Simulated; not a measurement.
The input, for the program:

```yaml
crystal:
  periodic: [false, false, false]
  atoms:
    - {symbol: B, position_ang: [0.000000, 0.000000, 0.342609]}
    - {symbol: S, position_ang: [0.000000, 0.000000, -3.541643]}
    - {symbol: H, position_ang: [0.000000, 0.000000, 3.199034]}
basis:
  gaussian: {orbitals: 6-31G, occupation: {up: {"A1": 7, "B1": 2, "B2": 2}, down: {"A1": 7, "B1": 2, "B2": 2}}}
correlation: {method: fci, electrons: outside_noble_gas}
```

```sh
$ dft run in.yaml --threads 1 --pin off --events-out ev --progress --plain --max-ram 2393MiB
```

Log:

```
481 factors; integrals over basis functions are off by at most 7.5e-8 eV
mean field evaluation 1: about -11471.5868 eV, gradient 3.4e1 eV
mean field evaluation 2: about -11483.0578 eV, gradient 2.5e1 eV
mean field evaluation 4: about -11492.3619 eV, gradient 1.9e0 eV
mean field evaluation 8: about -11492.4050 eV, gradient 4.5e-4 eV
mean field -11492.40496609 eV, -422.3380926720 hartree, gradient 2.6e-6 eV, S^2 0.000000; 0 other end points of the search recorded, 0 dependent functions left out; unrestricted orbitals would lower it
mean field evaluation 16: about -11494.5301 eV, gradient 4.5e0 eV
unrestricted determinant -11495.90939491 eV, -422.4668780558 hartree, S^2 1.9073
6 core orbitals not correlated: weight in the atoms' cores, before any rotation towards them, 1.000 or more for the frozen orbitals, at most 0.000 for the correlated occupied ones
reference -11492.40496609 eV, -422.3380926720 hartree; 5, 5 occupied and 13, 13 virtual orbitals, 481 factors
state -11498.31724825 eV, -422.5553650337 hartree
Total energy: -11498.31724825 eV, -422.5553650337 hartree
```

Ran on 1 thread of Arm Neoverse V1, shared host: 2.2 min wall, 1.6 GiB peak host memory.
